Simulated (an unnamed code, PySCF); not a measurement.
Breaking the C1–N2 bond in CHN (SMILES C#N) (multiplicity 1 held, fragments rigid). Energies count from the point at 1.146 Å.
Geometry at that point (charge 0, multiplicity 1):
```
atom   x (Å)   y (Å)    z (Å)
----  ------  ------  -------
C     0.0000  0.0000  -0.4969
N     0.0000  0.0000   0.6493
H     0.0000  0.0000  -1.5636
```

Restricted levels (R-, RO-) in cc, def2 and unpolarised 6-31G sets are followed from point to point along the curve, which does not ensure that they keep the orbital symmetry of the molecule at rest. U- levels take the lowest unrestricted solution at each point, which mixes spins at long bonds. Levels need not reach the same state.

Frozen-core correlation. Rows in 6-31G* carry no dispersion term and start afresh at each structure (6-31G* with six Cartesian d functions). MP2/6-31G* freezes PySCF's default core.

Codes used: unnamed code (Gaussian orbitals); PySCF for 6-31G* rows.

```
level              energy at R = 3.668 Å (kcal/mol)
-----------------  --------------------------------
R-HF/6-31G*                                  391.93
R-HF/cc-pVTZ                                 387.01
R-PBE/cc-pVTZ                                332.35
R-B3LYP/6-31G*                                  ___
R-wB97X-V/cc-pVTZ                            383.29
U-wB97X-V/cc-pVTZ                            249.35
R-MP2/6-31G*                                 329.05
U-SCS-MP2/cc-pVTZ                            249.28
R-CCSD(T)/cc-pVTZ                           -999.16
```

The R-CCSD(T) value, far below the molecule at rest, is a failure of the method and not the bond's true energy: coupled cluster on a closed-shell reference turns over and collapses when a triple bond is stretched this far.

Problem. Some entries are withheld; supply them.

Solution. 
- R-B3LYP/6-31G*, energy at R = 3.668 Å (kcal/mol): 345.71

Doubts at one or more of the structures used: a restricted determinant that unrestricted orbitals would lower (R-HF/6-31G*, R-HF/cc-pVTZ, R-PBE/cc-pVTZ, R-B3LYP/6-31G*, R-wB97X-V/cc-pVTZ, R-MP2/6-31G*, R-CCSD(T)/cc-pVTZ); a spin-contaminated determinant (U-wB97X-V/cc-pVTZ, U-SCS-MP2/cc-pVTZ); other coupled-cluster roots lie near (R-CCSD(T)/cc-pVTZ); T1 above 0.05 (R-CCSD(T)/cc-pVTZ).

The unnamed code is a quantum-chemistry and plane-wave program.
